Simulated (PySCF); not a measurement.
## `InChI=1S/C5H6O/c1-5-2-3-6-4-5/h2-4H,1H3`

Molfile (atoms numbered from 1):
```
C5H6O
     RDKit          3D

 12 12  0  0  0  0  0  0  0  0999 V2000
   -1.7182   -0.0970    0.3702 C   0  0  0  0  0  0  0  0  0  0  0  0
   -0.2783    0.0731    0.0376 C   0  0  0  0  0  0  0  0  0  0  0  0
    0.7127   -0.9546   -0.0830 C   0  0  0  0  0  0  0  0  0  0  0  0
    1.8725   -0.3339   -0.3972 C   0  0  0  0  0  0  0  0  0  0  0  0
    1.6876    1.0005   -0.4814 O   0  0  0  0  0  0  0  0  0  0  0  0
    0.3795    1.2308   -0.2151 C   0  0  0  0  0  0  0  0  0  0  0  0
   -2.2334    0.8645    0.3895 H   0  0  0  0  0  0  0  0  0  0  0  0
   -2.2222   -0.7329   -0.3623 H   0  0  0  0  0  0  0  0  0  0  0  0
   -1.8462   -0.5654    1.3498 H   0  0  0  0  0  0  0  0  0  0  0  0
    0.5688   -2.0159    0.0480 H   0  0  0  0  0  0  0  0  0  0  0  0
    2.8730   -0.6869   -0.5845 H   0  0  0  0  0  0  0  0  0  0  0  0
    0.0639    2.2610   -0.2425 H   0  0  0  0  0  0  0  0  0  0  0  0
  1  2  1  0
  2  3  1  0
  3  4  2  0
  4  5  1  0
  5  6  1  0
  6  2  2  0
  1  7  1  0
  1  8  1  0
  1  9  1  0
  3 10  1  0
  4 11  1  0
  6 12  1  0
M  END
```

The calculation used TDDFT CAM-B3LYP/def2-TZVPD excited states, vertical, gas phase (PySCF). Geometry: PBE0-D3(BJ)/def2-TZVP.

(1) Give the one- and two-photon strengths of the lowest singlets.

Answers

(1) δ for parallel linear polarisation; σ at the peak of a Lorentzian of half width 0.1 eV, single beam; Ω is circular over linear.
| state | E (eV) | f | photon λ (nm) | δ (au) | σ (GM) | Ω | main |
| --- | --- | --- | --- | --- | --- | --- | --- |
| S1 | 6.02 | 0.001 | 412 | 90.1 | 1.20 | 1.50 | HOMO→LUMO 0.87 |
| S2 | 6.14 | 0.147 | 404 | 19.5 | 0.27 | 1.49 | HOMO→LUMO+2 0.97 |
| S3 | 6.56 | 0.009 | 378 | 33.6 | 0.53 | 1.50 | HOMO→LUMO+1 0.78 |
| S4 | 6.80 | 0.027 | 365 | 4.13 | 0.07 | 1.50 | HOMO→LUMO+3 0.82, HOMO→LUMO+1 0.08 |
| S5 | 6.84 | 0.006 | 363 | 86.8 | 1.49 | 1.35 | HOMO−1→LUMO+2 0.47, HOMO→LUMO+5 0.40 |
| S6 | 7.24 | 0.002 | 343 | 8.81 | 0.17 | 1.50 | HOMO→LUMO+6 0.78, HOMO−1→LUMO 0.10 |

Among these, the strongest one-photon state is S2, the strongest two-photon state S5, with a dipole change of 0.4 D (relaxed, norm of the difference vector).

Cost: the PySCF run behind this (12 atoms in its input) took 53 s (wall time) on one thread of Arm Neoverse V2. The host was shared, so the time is rough.
